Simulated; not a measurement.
# Energy profile

The step: CH₂OS ([O][CH][SH]) + NH₃ → CH₂OS ([OH][CH][S]) + NH₃; bonds formed: H1–N7, O5–H6; bonds broken: H1–S2, H6–N7 (atoms numbered as in the saddle structure below).

H1  (0.029, -0.889, -0.410)
S2  (0.525, -0.027, -1.747)
C3  (0.400, 1.425, -0.823)
H4  (0.669, 2.331, -1.394)
O5  (0.059, 1.541, 0.347)
H6  (-0.335, -0.117, 1.067)
N7  (-0.354, -1.110, 0.781)
H8  (-1.289, -1.493, 0.851)
H9  (0.295, -1.662, 1.329)
(Å)

Electronic energies by CCSD(T) at an estimated basis limit (MP2 extrapolated from triple and quadruple zeta, plus CCSD(T) − MP2 in triple zeta), on PBE0-D4/def2-TZVP structures; CH$_{5}$NOS, closed shell; no counterpoise correction. Program: an electronic-structure code. Basis: def2-TZVPP and def2-QZVPP. Cores are frozen in the correlated methods. Extrapolation: Hartree–Fock as exp(−7.88 √X), correlation as X^−2.97.

Problem. Give the profile in eV, counted from the separated reactants. (Judge from chemistry; the value comes from the calculation.)

Solution. Computed:
```csv
point,eV
"separated: CH$_{2}$OS (linked as [O][CH][SH]; H1, S2, C3, H4, O5; singlet) + NH$_{3}$ (H6, N7, H8, H9; singlet)",0.000
start structure,-0.274
saddle,-0.041
end structure,-0.481
"separated: NH$_{3}$ (H1, N7, H8, H9; singlet) + CH$_{2}$OS (linked as [OH][CH][S]; S2, C3, H4, O5, H6; singlet)",0.028
```

T1 diagnostic: at most 0.019.

For scale, one of the runs: CCSD(T)/def2-TZVPP, 205 basis functions (an equivalent command: `dft run in.yaml --threads 4`). Time: 52 s of wall clock on 4 CPU threads; the host was shared. Peak host memory: 2.7 GiB.
